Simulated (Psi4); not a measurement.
# C3H8S2 (methyl ethyl disulfide) at revPBE/cc-pVDZ

Aim: the vertical ionisation energy of C3H8S2 (methyl ethyl disulfide) at revPBE/cc-pVDZ, from 2 runs. 

The calculation is run with Psi4 1.11.

1 further run of the same task is left out (set aside as unsound or not needed).

**1. Starting point**

C3H8S2: 13 atoms, total charge 0, spin state singlet. As SMILES, `CCSSC`. The coordinates come from a PBE0-D4/def2-TZVP relaxation. This is one conformer, not always the lowest.

Bond lengths: C1–C2 1.512 Å, C2–S3 1.816 Å, S3–S4 2.028 Å, S4–C5 1.805 Å, C1–H6 1.092 Å, C1–H7 1.092 Å, C1–H8 1.094 Å, C2–H9 1.095 Å, C2–H10 1.092 Å, C5–H11 1.093 Å, C5–H12 1.089 Å, C5–H13 1.090 Å. Some angles: C1–C2–S3 114.1°, C2–S3–S4 103.8°, S3–S4–C5 103.2°, C1–C2–H9 111.5°, C1–C2–H10 111.8°, S3–C2–H9 103.3°, S3–C2–H10 108.6°, C2–C1–H6 110.5°, C2–C1–H7 111.0°, C2–C1–H8 110.5°.

**2. Energy and gradient at revPBE/cc-pVDZ**

Input file calc.dat:

```
memory 1600 mb

molecule m {
  0 1
  C     -1.42598733    -2.10024161     3.01600289
  C      0.90064347    -1.94528407     1.36513815
  S      0.24528645    -2.10288723    -1.99970819
  S     -1.76387036     1.08659252    -2.69248178
  C      0.65762469     3.42229401    -3.25656503
  H     -2.71043418    -0.53894989     2.60404260
  H     -2.44001437    -3.86845835     2.69947377
  H     -0.90517881    -1.99177134     5.01287649
  H      2.16127977    -3.55589765     1.67921063
  H      1.99403901    -0.23564885     1.74232749
  H     -0.32711159     5.16783403    -3.75280711
  H      1.86364790     2.84762830    -4.82239210
  H      1.78862578     3.74902766    -1.56696090
  units au
  symmetry c1
  no_reorient
  no_com
}

set puream true
set e_convergence 1e-09
set d_convergence 1e-08
set scf_type pk
set dft_radial_points 99
set dft_spherical_points 590

e_tot = gradient("revpbe/cc-pVDZ")
print_variables()
```

Started as:

```bash
$ psi4 calc.dat calc.out -n 1
```

calc.out:

```text
[...]
  Running in c1 symmetry.
[...]
  Nuclear repulsion =  299.650438285606810
[...]
  Multiplicity = 1
[...]
  Nalpha       = 29
  Nbeta        = 29
[...]
    Number of basis functions: 118
[...]
   @RKS iter   1:  -914.78242517893545    1.16034e-01   8.58375e-03 DIIS/ADIIS
[...]
   @RKS iter  13:  -915.34384897280142   -7.73070e-12   6.00983e-09 DIIS
[...]
  @RKS Final Energy:  -915.34384897280142
   => Energetics <=
    Nuclear Repulsion Energy =            299.6504382856068105
    One-Electron Energy =               -1855.1085764840681804
    Two-Electron Energy =                 710.6285051690066439
    DFT Exchange-Correlation Energy =     -70.5142159433467555
    Empirical Dispersion Energy =           0.0000000000000000
    VV10 Nonlocal Energy =                  0.0000000000000000
    Total Energy =                       -915.3438489728014247
[...]
 Multipole Moments:
 ------------------------------------------------------------------------------------
     Multipole            Electronic (a.u.)      Nuclear  (a.u.)        Total (a.u.)
 ------------------------------------------------------------------------------------
 L = 1.  Multiply by 2.5417464519 to convert [e a0] to [Debye]
 Dipole X            :         22.5436029          -22.0788041            0.4647988
 Dipole Y            :         18.8293195          -18.4263415            0.4029780
 Dipole Z            :         65.2166267          -64.7318126            0.4848141
 Magnitude           :                                                    0.7832458
[...]
  -Total Gradient:
     Atom            X                  Y                   Z
    ------   -----------------  -----------------  -----------------
       1       -0.001277039767     0.000535992870    -0.000668054149
       2        0.002094605771    -0.000013189069    -0.005216578815
       3       -0.008698301469     0.019535329607     0.012092628397
       4        0.022208560045    -0.008109876687     0.002940706724
       5       -0.002089643572    -0.002215810978     0.000676158250
       6        0.007233708964    -0.008310479227     0.001528042029
       7        0.005924636925     0.009581644251     0.001221509717
       8       -0.002402450641    -0.000629642110    -0.011015545576
       9       -0.007278824399     0.008520150269    -0.001463733526
      10       -0.006815974323    -0.009202831352    -0.002565383398
      11        0.005208061499    -0.009645797266     0.002734036883
      12       -0.007279396803     0.002588573044     0.009085250746
[...]
```

Wall time 2 min (1 thread of Intel Xeon Platinum 8488C (Sapphire Rapids), shared host); peak memory 0.85 GiB.

**3. The doublet cation at the same level**

Input file calc.inp:

```
memory 1600 MB

molecule geom {
  1 2
  C     -0.754600    -1.111400     1.596000
  C      0.476600    -1.029400     0.722400
  S      0.129800    -1.112800    -1.058200
  S     -0.933400     0.575000    -1.424800
  C      0.348000     1.811000    -1.723300
  H     -1.434300    -0.285200     1.378000
  H     -1.291200    -2.047100     1.428500
  H     -0.479000    -1.054000     2.652700
  H      1.143700    -1.881700     0.888600
  H      1.055200    -0.124700     0.922000
  H     -0.173100     2.734700    -1.985900
  H      0.986200     1.506900    -2.551900
  H      0.946500     1.983900    -0.829200
  units angstrom
  symmetry c1
  no_reorient
  no_com
}

set {
  basis cc-pVDZ
  reference uks
  puream true
  e_convergence 1e-09
  d_convergence 1e-08
  scf_type pk
  dft_radial_points 99
  dft_spherical_points 590
  maxiter 200
}

E, wfn = gradient('revpbe', return_wfn=True)
oeprop(wfn, 'QUADRUPOLE', 'MULLIKEN_CHARGES', 'WIBERG_LOWDIN_INDICES', title='REVPBE')
```

Started as:

```bash
$ psi4 calc.inp calc.out -n 1
```

calc.out, shortened:

```text
[...]
  Running in c1 symmetry.
[...]
  Nuclear repulsion =  299.650437936266201
[...]
  Multiplicity = 2
[...]
  Nalpha       = 29
  Nbeta        = 28
[...]
    Number of basis functions: 118
[...]
   @UKS iter   1:  -914.48997948633712    4.08479e-01   8.45013e-03 ADIIS/DIIS
[...]
   @UKS iter  18:  -915.03648310595236   -3.63798e-12   7.91739e-09 DIIS
[...]
   @S^2 Observed:                7.516911814E-01
[...]
  @UKS Final Energy:  -915.03648310595236
   => Energetics <=
    Nuclear Repulsion Energy =            299.6504379362662007
    One-Electron Energy =               -1842.1088919506569255
    Two-Electron Energy =                 697.6138179649525455
    DFT Exchange-Correlation Energy =     -70.1918470565141348
    Empirical Dispersion Energy =           0.0000000000000000
    VV10 Nonlocal Energy =                  0.0000000000000000
    Total Energy =                       -915.0364831059523567
[...]
  -Total Gradient:
     Atom            X                  Y                   Z
    ------   -----------------  -----------------  -----------------
       1        0.011313146363     0.001582538048     0.008751377469
       2       -0.018732503931    -0.007301711889    -0.010034226639
       3        0.011135665594     0.025100017004     0.000549558921
       4        0.011356702549    -0.006424898195     0.023518965455
       5       -0.000580805923    -0.008791026777    -0.013204873143
       6        0.007424415875    -0.008135281047    -0.000380001699
       7        0.006215500665     0.009198486576    -0.000242690993
       8       -0.007360714492     0.000133901572    -0.008851440300
       9       -0.008077033463     0.008490943784     0.001480927348
      10       -0.007553304927    -0.009469942156    -0.002960164402
      11        0.007655173829    -0.008365196389     0.001364689319
      12       -0.004382714492     0.007614627031     0.009608175046
[...]
```

It took 2.8 min on 1 thread of Intel Xeon Platinum 8488C (Sapphire Rapids), shared host; peak memory 0.85 GiB.

**4. What came out**

At revPBE/cc-pVDZ:

```
                                          quantity          value
                      singlet C3H8S2: total energy  -915.34385 Eh
                     singlet C3H8S2: dipole moment         1.99 D
                       singlet C3H8S2: HOMO energy       -5.34 eV
                       singlet C3H8S2: LUMO energy       -0.76 eV
                     singlet C3H8S2: HOMO–LUMO gap        4.58 eV
          singlet C3H8S2: largest force on an atom     1.263 eV/Å
                      doublet cation: total energy  -915.03648 Eh
doublet cation: HOMO energy (highest over α and β)      -11.55 eV
 doublet cation: LUMO energy (lowest over α and β)      -11.37 eV
                              doublet cation: ⟨S²⟩          0.752
          doublet cation: largest force on an atom     1.412 eV/Å
vertical ionisation energy (to the doublet cation)       8.364 eV
```

In words: The vertical ionisation energy comes to 8.36 eV (807 kJ/mol). The largest force (singlet C3H8S2) is 1.26 eV/Å: the shape isn't a stationary point for this species at this level. The negative HOMO energy of the first species, 5.34 eV, lies 3.03 eV below that difference. Mulliken charges (doublet cation) run from -0.18 on C2 to +0.25 on S3; they depend strongly on the basis.
